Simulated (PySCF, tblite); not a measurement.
Isomers of C2H4NP, one GFN2-xTB conformer each. Single-point energies are computed at PBE0/pcSseg-1 (PySCF, gas phase, no added dispersion term), electronic only.

Question: Rank them by PBE0/pcSseg-1 energy, lowest first (kcal/mol).
A. `CNC#P`
B. `[N:1]#[C:2][CH2:3][PH2:4]` with C2–C3–P4–H -46° and 46°

Answer: B (0.0), A (14.6).

As drawn, the lower has a C≡N group, which the higher lacks; the higher has an N–H bond, which the lower lacks. GFN2-xTB itself gives, in the same order: 0.0, 8.2. Both levels put the same isomer lowest.

Q: Which frontier levels, dipoles and rotational constants go with these structures?

A: 
```csv
SMILES,"HOMO (eV, PBE0/pcSseg-1)",LUMO (eV),dipole (D),"A, B, C (MHz)"
N#CCP,-8.00,-0.19,2.95,"19364, 3208, 2865"
CNC#P,-5.99,-0.88,3.55,"34671, 2791, 2628"
```

Q: What happens when harmonic zero-point energies from GFN2-xTB frequencies are added?

A: 
```csv
SMILES,ZPE (kcal/mol),electronic (kcal/mol),with ZPE (kcal/mol)
N#CCP,32.9,0.0,0.0
CNC#P,36.3,14.6,18.1
```

The zero-point energies span 3.4 kcal/mol. The order is unchanged.

Wall-clock times with 8 atoms in the input, where recorded: PBE0/pcSseg-1 NMR shielding in PySCF (2 runs), 4.4 to 17 s each. They ran on one thread of Arm Neoverse V2 (where recorded). The times give a sense of scale. Some hosts were shared with other jobs.
